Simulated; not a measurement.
# Rock-salt YN: bulk modulus B0 by level of theory

No measured value is used here.

| level (code) | value (GPa) | cell (Å³/atom) |
|---|---|---|
| LDA | 182 | 14.00 |
| PBE | 159 | 14.76 |
| PBEsol | 171 | 14.32 |
| r²SCAN | 170 | 14.67 |
| HSE06 | 172 | 14.54 |
| PBE0 | 173 | 14.55 |

Each level is taken at its own relaxed cell. Cutoffs and k meshes differ between the levels. The program's density-functional and Hartree–Fock values are scalar-relativistic unless marked +SOC, with PAW data made under PBE.

The program is a quantum-chemistry and plane-wave code.
